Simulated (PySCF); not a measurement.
Isomers of C3H3F3, one conformer each; single-point electronic energies without zero-point terms and without any empirical dispersion term.

Computed with PySCF at PBE0/pcSseg-1, non-relativistic, each on one gas-phase PBE0-D3(BJ)/def2-SVP geometry that isn't relaxed in the solvent. The solvent is an IEF-PCM continuum (cavity from Bondi-type radii × 1.2). Specific hydrogen bonds and non-electrostatic terms are outside this model.

```json
{"isomer": "`F/C=C\\C(F)F`", "relative energy, gas (kJ/mol)": "0.0", "dipole (D)": "2.26"}
{"isomer": "`F/C=C/C(F)F`", "relative energy, gas (kJ/mol)": "1.7", "dipole (D)": "1.42"}
{"isomer": "`C=C(F)C(F)F`", "relative energy, gas (kJ/mol)": "10.9", "dipole (D)": "0.76"}
{"isomer": "`FCC=C(F)F`", "relative energy, gas (kJ/mol)": "14.0", "dipole (D)": "1.54"}
{"isomer": "`C(/F)=C(/CF)F`", "relative energy, gas (kJ/mol)": "51.7", "dipole (D)": "1.82"}
{"isomer": "`F/C=C(\\F)CF`", "relative energy, gas (kJ/mol)": "52.9", "dipole (D)": "1.59"}
```

Question: How do the relative energies look in cyclohexane (ε = 2.017)?

Answer: 
```
         isomer  relative energy, solvent (kJ/mol)  E(solvent) − E(gas) (kJ/mol)  dipole in solvent (D)
  `F/C=C\C(F)F`                                0.0                          -7.2                   2.45
  `F/C=C/C(F)F`                                2.5                          -6.5                   1.53
  `C=C(F)C(F)F`                               12.3                          -5.9                   0.82
    `FCC=C(F)F`                               15.9                          -5.4                   1.66
`C(/F)=C(/CF)F`                               52.2                          -6.8                   1.97
  `F/C=C(\F)CF`                               53.9                          -6.2                   1.75
```

The order is unchanged. Conformers: `[F:1]/[CH:2]=[CH:3]\[CH:4]([F:5])[F:6]` with C2–C3–C4–F5 -121°; `[F:1]/[CH:2]=[CH:3]/[CH:4]([F:5])[F:6]` with C2–C3–C4–F5 -122°; `[CH2:1]=[C:2]([F:3])[CH:4]([F:5])[F:6]` with C1–C2–C4–F5 54°; `[F:1][CH2:2][CH:3]=[C:4]([F:5])[F:6]` with F1–C2–C3–C4 113°; `[F:1]/[CH:2]=[C:3](/[F:4])[CH2:5][F:6]` with C2–C3–C5–F6 115°; `[F:1]/[CH:2]=[C:3](\[F:4])[CH2:5][F:6]` with C2–C3–C5–F6 2°. `F/C=C\C(F)F` gains most from the continuum, and it has the largest gas-phase dipole. The gains span 1.8 kJ/mol, the gas-phase energies 52.9 kJ/mol.

Timing: 12 timed runs behind this (PBE0/pcSseg-1 NMR shielding; inputs of 9 atoms) took 7.1 to 18 s of wall time each (median 12 s), on one thread of Arm Neoverse N1 or Arm Neoverse V1. The hosts were shared with other jobs, which can slow a run.
